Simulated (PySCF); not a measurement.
PySCF job for silicon monoxide cation (OSi), SMILES O=[Si] (connectivity only; charge and spin as stated), charge +1, multiplicity 2, M06-2X/def2-TZVPD. Geometry: that of neutral SiO at B3LYP-D3(BJ)/def2-TZVPD, not relaxed for the cation. The spin state was assumed, not searched.

```python
import numpy as np
from pyscf import gto, scf, dft, lo
from pyscf.data import radii
from pyscf.prop.polarizability import uks as pol

mol = gto.M(
    atom='''
    Si    0.00000000    0.00000000   -0.55370658
    O     0.00000000    0.00000000    0.96898652
    ''',
    basis='def2-TZVPD',
    charge=1,
    spin=1,
    max_memory=1600,
    verbose=4,
)
mf = dft.UKS(mol, xc='m06-2x').density_fit(auxbasis='def2-universal-jkfit')
mf.grids.level = 4
mf.conv_tol = 1e-10
mf.max_cycle = 100
mf.kernel()
fine, coarse = mf.grids, dft.Grids(mol).set(level=1).build(with_non0tab=True)
for _ in range(3):  # follow internal instabilities
    mf.grids = coarse
    mo, _, stable, _ = mf.stability(return_status=True, nroots=4)
    mf.grids = fine
    if stable:
        break
    mf.kernel(mf.make_rdm1(mo, mf.mo_occ))
mf.analyze()

# [left out here: the lines that compute and print the populations, bond orders and multipoles]
```

It prints:

```
[...]
MO #20  energy= -0.0627023835653996 | -0.0598071844246651 occ= 0 | 0
MO #21  energy= -0.0521207793167212 | -0.0553439547381294 occ= 0 | 0
MO #22  energy= -0.0521207793166497 | -0.055343954738077 occ= 0 | 0
MO #23  energy= -0.0238634879076661 | -0.00654207507575677 occ= 0 | 0
MO #24  energy= 0.0636700289749278 | 0.0687972552334341 occ= 0 | 0
MO #25  energy= 0.0790818567739133 | 0.0805704224613775 occ= 0 | 0
MO #26  energy= 0.0790818567739188 | 0.0821525903510772 occ= 0 | 0
MO #27  energy= 0.0865930566930153 | 0.0821525903511394 occ= 0 | 0
MO #28  energy= 0.0865939654727052 | 0.0907874076340897 occ= 0 | 0
MO #29  energy= 0.0911245353070558 | 0.0907891862434628 occ= 0 | 0
MO #30  energy= 0.152948160870536  | 0.157031453785931  occ= 0 | 0
MO #31  energy= 0.152948160870557  | 0.157031453785968  occ= 0 | 0
MO #32  energy= 0.208036271090605  | 0.197875151737393  occ= 0 | 0
MO #33  energy= 0.246580378001114  | 0.244439734261254  occ= 0 | 0
MO #34  energy= 0.246580464002643  | 0.244439978397382  occ= 0 | 0
MO #35  energy= 0.353196768432254  | 0.341613315725217  occ= 0 | 0
MO #36  energy= 0.353196768432262  | 0.34161331572528   occ= 0 | 0
MO #37  energy= 0.387639852640481  | 0.378266413719025  occ= 0 | 0
MO #38  energy= 0.42441364993324   | 0.414491437001018  occ= 0 | 0
MO #39  energy= 0.533813511595815  | 0.524595014101417  occ= 0 | 0
MO #40  energy= 0.533813511595898  | 0.524595014101502  occ= 0 | 0
MO #41  energy= 0.608151073905837  | 0.611879518227859  occ= 0 | 0
MO #42  energy= 0.71540051503071   | 0.718443753341088  occ= 0 | 0
MO #43  energy= 0.723830109589191  | 0.727055063604394  occ= 0 | 0
MO #44  energy= 0.723830109589214  | 0.72705506360443   occ= 0 | 0
MO #45  energy= 0.75556155744286   | 0.756916324108865  occ= 0 | 0
MO #46  energy= 0.75556155744287   | 0.756916324108885  occ= 0 | 0
MO #47  energy= 0.77379443233375   | 0.767749549701418  occ= 0 | 0
MO #48  energy= 0.773799890681533  | 0.767764098481399  occ= 0 | 0
MO #49  energy= 0.83194738468782   | 0.838355579728798  occ= 0 | 0
MO #50  energy= 0.831947400019807  | 0.838356105775614  occ= 0 | 0
MO #51  energy= 0.862431490414848  | 0.869148434881569  occ= 0 | 0
MO #52  energy= 0.912782009844155  | 0.930749943519992  occ= 0 | 0
MO #53  energy= 0.912782009844185  | 0.930749943519996  occ= 0 | 0
MO #54  energy= 1.13191819941802   | 1.14678340963381   occ= 0 | 0
MO #55  energy= 1.19569786281337   | 1.1937130348733    occ= 0 | 0
MO #56  energy= 1.19569786281341   | 1.19371303487337   occ= 0 | 0
MO #57  energy= 1.31921541335345   | 1.30993065575186   occ= 0 | 0
MO #58  energy= 1.5286082499024    | 1.5340914544699    occ= 0 | 0
MO #59  energy= 1.52861135274999   | 1.53409624028325   occ= 0 | 0
MO #60  energy= 1.84100980150359   | 1.85374113385533   occ= 0 | 0
MO #61  energy= 1.84100980150359   | 1.85374113385533   occ= 0 | 0
MO #62  energy= 2.05742185176404   | 2.08397632639272   occ= 0 | 0
MO #63  energy= 2.55016919481623   | 2.56746592786317   occ= 0 | 0
MO #64  energy= 2.5501691948163    | 2.56746592786324   occ= 0 | 0
MO #65  energy= 2.7620405246387    | 2.81787502947601   occ= 0 | 0
MO #66  energy= 3.44179160051478   | 3.45759903856744   occ= 0 | 0
MO #67  energy= 4.87105603490882   | 4.87306548421369   occ= 0 | 0
MO #68  energy= 4.87105603490885   | 4.8730654842137    occ= 0 | 0
MO #69  energy= 4.90493138516808   | 4.91463171096595   occ= 0 | 0
MO #70  energy= 4.90495109409419   | 4.91464697020126   occ= 0 | 0
MO #71  energy= 4.96568306057029   | 4.99312792608362   occ= 0 | 0
MO #72  energy= 4.96568306057036   | 4.99312792608369   occ= 0 | 0
MO #73  energy= 5.09966360169808   | 5.13077402932074   occ= 0 | 0
MO #74  energy= 5.84725082729659   | 5.86524770644244   occ= 0 | 0
MO #75  energy= 5.84725082729666   | 5.86524770644251   occ= 0 | 0
MO #76  energy= 6.08721733019256   | 6.10702230997461   occ= 0 | 0
MO #77  energy= 6.08730262577197   | 6.10713052309038   occ= 0 | 0
MO #78  energy= 6.21325464495813   | 6.24862000581327   occ= 0 | 0
MO #79  energy= 6.27064487836929   | 6.34363352782638   occ= 0 | 0
MO #80  energy= 6.27064487836936   | 6.34363352782643   occ= 0 | 0
MO #81  energy= 6.55579827479173   | 6.6233870628939    occ= 0 | 0
MO #82  energy= 10.4728163391994   | 10.4795144571385   occ= 0 | 0
MO #83  energy= 43.379114569407    | 43.3763675302849   occ= 0 | 0

To work with the spin densities directly, `use mulliken_meta_spin()` only printing them here.

 ** Mulliken spin pop alpha/beta on meta-lowdin orthogonal AOs **
 ** Mulliken Spin Density (per AO)  **
spin_pop of  0 Si 1s       -0.00000
spin_pop of  0 Si 2s        0.00005
spin_pop of  0 Si 3s        0.23236
spin_pop of  0 Si 4s        0.00072
spin_pop of  0 Si 5s        0.00050
spin_pop of  0 Si 6s        0.00016
spin_pop of  0 Si 2px      -0.00000
spin_pop of  0 Si 2py      -0.00000
spin_pop of  0 Si 2pz       0.00003
spin_pop of  0 Si 3px      -0.02261
spin_pop of  0 Si 3py      -0.02261
spin_pop of  0 Si 3pz       0.22737
spin_pop of  0 Si 4px       0.00026
spin_pop of  0 Si 4py       0.00026
spin_pop of  0 Si 4pz       0.00921
spin_pop of  0 Si 5px       0.00001
spin_pop of  0 Si 5py       0.00001
spin_pop of  0 Si 5pz       0.00143
spin_pop of  0 Si 6px       0.00000
spin_pop of  0 Si 6py       0.00000
spin_pop of  0 Si 6pz       0.00011
spin_pop of  0 Si 3dxy      0.00000
spin_pop of  0 Si 3dyz     -0.00185
spin_pop of  0 Si 3dz^2     0.00151
spin_pop of  0 Si 3dxz     -0.00185
spin_pop of  0 Si 3dx2-y2    0.00000
spin_pop of  0 Si 4dxy      0.00000
spin_pop of  0 Si 4dyz      0.00012
spin_pop of  0 Si 4dz^2     0.00009
spin_pop of  0 Si 4dxz      0.00012
spin_pop of  0 Si 4dx2-y2    0.00000
spin_pop of  0 Si 5dxy      0.00000
spin_pop of  0 Si 5dyz     -0.00001
spin_pop of  0 Si 5dz^2     0.00065
spin_pop of  0 Si 5dxz     -0.00001
spin_pop of  0 Si 5dx2-y2    0.00000
spin_pop of  0 Si 4f-3     -0.00000
spin_pop of  0 Si 4f-2      0.00000
spin_pop of  0 Si 4f-1      0.00002
spin_pop of  0 Si 4f+0     -0.00005
spin_pop of  0 Si 4f+1      0.00002
spin_pop of  0 Si 4f+2      0.00000
spin_pop of  0 Si 4f+3     -0.00000
spin_pop of  1 O 1s       -0.00000
spin_pop of  1 O 2s        0.00277
spin_pop of  1 O 3s       -0.00112
spin_pop of  1 O 4s        0.00033
spin_pop of  1 O 5s        0.00003
spin_pop of  1 O 6s       -0.00000
spin_pop of  1 O 2px       0.02450
spin_pop of  1 O 2py       0.02450
spin_pop of  1 O 2pz       0.51836
spin_pop of  1 O 3px       0.00017
spin_pop of  1 O 3py       0.00017
spin_pop of  1 O 3pz       0.00093
spin_pop of  1 O 4px      -0.00023
spin_pop of  1 O 4py      -0.00023
spin_pop of  1 O 4pz       0.00020
spin_pop of  1 O 5px      -0.00012
spin_pop of  1 O 5py      -0.00012
spin_pop of  1 O 5pz       0.00027
spin_pop of  1 O 3dxy      0.00000
spin_pop of  1 O 3dyz     -0.00032
spin_pop of  1 O 3dz^2     0.00334
spin_pop of  1 O 3dxz     -0.00032
spin_pop of  1 O 3dx2-y2    0.00000
spin_pop of  1 O 4dxy     -0.00000
spin_pop of  1 O 4dyz      0.00001
spin_pop of  1 O 4dz^2     0.00050
spin_pop of  1 O 4dxz      0.00001
spin_pop of  1 O 4dx2-y2    0.00000
spin_pop of  1 O 5dxy      0.00000
spin_pop of  1 O 5dyz     -0.00000
spin_pop of  1 O 5dz^2    -0.00002
spin_pop of  1 O 5dxz     -0.00000
spin_pop of  1 O 5dx2-y2    0.00000
spin_pop of  1 O 4f-3      0.00000
spin_pop of  1 O 4f-2      0.00000
spin_pop of  1 O 4f-1      0.00006
spin_pop of  1 O 4f+0      0.00029
spin_pop of  1 O 4f+1      0.00006
spin_pop of  1 O 4f+2      0.00000
spin_pop of  1 O 4f+3      0.00000
 ** Mulliken Spin Density (per atom)  **
spin density of  0 Si =      0.42602
spin density of  1 O =      0.57398
 ** Mulliken pop alpha/beta on meta-lowdin orthogonal AOs **
 ** Mulliken pop       alpha | beta **
pop of  0 Si 1s        0.99999 | 0.99999
pop of  0 Si 2s        0.99984 | 0.99979
pop of  0 Si 3s        0.85493 | 0.62258
pop of  0 Si 4s        0.00539 | 0.00467
pop of  0 Si 5s        0.00087 | 0.00037
pop of  0 Si 6s        0.00027 | 0.00011
pop of  0 Si 2px       0.99996 | 0.99996
pop of  0 Si 2py       0.99996 | 0.99996
pop of  0 Si 2pz       0.99997 | 0.99994
pop of  0 Si 3px       0.13245 | 0.15506
pop of  0 Si 3py       0.13245 | 0.15506
pop of  0 Si 3pz       0.34223 | 0.11486
pop of  0 Si 4px       0.00514 | 0.00488
pop of  0 Si 4py       0.00514 | 0.00488
pop of  0 Si 4pz       0.01032 | 0.00112
pop of  0 Si 5px       0.00004 | 0.00003
pop of  0 Si 5py       0.00004 | 0.00003
pop of  0 Si 5pz       0.00209 | 0.00065
pop of  0 Si 6px       0.00000 | 0.00000
pop of  0 Si 6py       0.00000 | 0.00000
pop of  0 Si 6pz       0.00014 | 0.00004
pop of  0 Si 3dxy      0.00000 | 0.00000
pop of  0 Si 3dyz      0.00642 | 0.00827
pop of  0 Si 3dz^2     0.00246 | 0.00096
pop of  0 Si 3dxz      0.00642 | 0.00827
pop of  0 Si 3dx2-y2    0.00000 | 0.00000
pop of  0 Si 4dxy      0.00000 | 0.00000
pop of  0 Si 4dyz      0.00134 | 0.00123
pop of  0 Si 4dz^2     0.00024 | 0.00015
pop of  0 Si 4dxz      0.00134 | 0.00123
pop of  0 Si 4dx2-y2    0.00000 | 0.00000
pop of  0 Si 5dxy      0.00000 | 0.00000
pop of  0 Si 5dyz      0.00009 | 0.00009
pop of  0 Si 5dz^2     0.00083 | 0.00019
pop of  0 Si 5dxz      0.00009 | 0.00009
pop of  0 Si 5dx2-y2    0.00000 | 0.00000
pop of  0 Si 4f-3      0.00000 | 0.00000
pop of  0 Si 4f-2      0.00000 | 0.00000
pop of  0 Si 4f-1      0.00030 | 0.00029
pop of  0 Si 4f+0      0.00010 | 0.00015
pop of  0 Si 4f+1      0.00030 | 0.00029
pop of  0 Si 4f+2      0.00000 | 0.00000
pop of  0 Si 4f+3      0.00000 | 0.00000
pop of  1 O 1s        0.99999 | 0.99999
pop of  1 O 2s        0.88235 | 0.87958
pop of  1 O 3s        0.00045 | 0.00157
pop of  1 O 4s        0.00064 | 0.00031
pop of  1 O 5s        0.00018 | 0.00015
pop of  1 O 6s        0.00006 | 0.00006
pop of  1 O 2px       0.84830 | 0.82380
pop of  1 O 2py       0.84830 | 0.82380
pop of  1 O 2pz       0.88679 | 0.36843
pop of  1 O 3px       0.00018 | 0.00001
pop of  1 O 3py       0.00018 | 0.00001
pop of  1 O 3pz       0.00096 | 0.00004
pop of  1 O 4px       0.00102 | 0.00125
pop of  1 O 4py       0.00102 | 0.00125
pop of  1 O 4pz       0.00061 | 0.00040
pop of  1 O 5px       0.00045 | 0.00057
pop of  1 O 5py       0.00045 | 0.00057
pop of  1 O 5pz       0.00059 | 0.00032
pop of  1 O 3dxy      0.00000 | 0.00000
pop of  1 O 3dyz      0.00337 | 0.00369
pop of  1 O 3dz^2     0.00598 | 0.00264
pop of  1 O 3dxz      0.00337 | 0.00369
pop of  1 O 3dx2-y2    0.00000 | 0.00000
pop of  1 O 4dxy      0.00000 | 0.00000
pop of  1 O 4dyz      0.00070 | 0.00069
pop of  1 O 4dz^2     0.00117 | 0.00067
pop of  1 O 4dxz      0.00070 | 0.00069
pop of  1 O 4dx2-y2    0.00000 | 0.00000
pop of  1 O 5dxy      0.00000 | 0.00000
pop of  1 O 5dyz      0.00001 | 0.00001
pop of  1 O 5dz^2     0.00011 | 0.00013
pop of  1 O 5dxz      0.00001 | 0.00001
pop of  1 O 5dx2-y2    0.00000 | 0.00000
pop of  1 O 4f-3      0.00000 | 0.00000
pop of  1 O 4f-2      0.00000 | 0.00000
pop of  1 O 4f-1      0.00023 | 0.00017
pop of  1 O 4f+0      0.00045 | 0.00016
pop of  1 O 4f+1      0.00023 | 0.00017
pop of  1 O 4f+2      0.00000 | 0.00000
pop of  1 O 4f+3      0.00000 | 0.00000
In total            11.00000 | 10.00000
 [note: PySCF takes these on meta-Lowdin orbitals]
 ** Mulliken atomic charges   ( Nelec_alpha | Nelec_beta ) **
charge of  0Si =      1.40366  (     6.51118      6.08516 )
charge of  1O =     -0.40366  (     4.48882      3.91484 )

WARN: System has nonzero charge 1; the dipole moment is origin-dependent.
Location of origin: [0. 0. 0.]

Dipole moment(X, Y, Z, Debye): -0.00000,  0.00000, -4.66714
Mulliken charges [ 1.0008e+00 -8.0000e-04] spin [0.4335 0.5665]
lowdin charges [ 1.2733 -0.2733] spin [0.4422 0.5578]
meta_lowdin charges [ 1.4037 -0.4037] spin [0.426 0.574]
bond order Si1-O2: Mayer 2.018, Wiberg (Lowdin) 3.167
dipole / D [-0.      0.     -4.6671] traceless quadrupole (Buckingham) / D A [[-0.9465  0.     -0.    ]
 [ 0.     -0.9465 -0.    ]
 [-0.     -0.      1.893 ]]
ESP charges [ 1.2595 -0.2595]
Isotropic polarizability 36.1830142825
Polarizability anisotropy 10.4263903059
```

Self-consistency was reached.

Cost: very roughly 19 core-seconds.
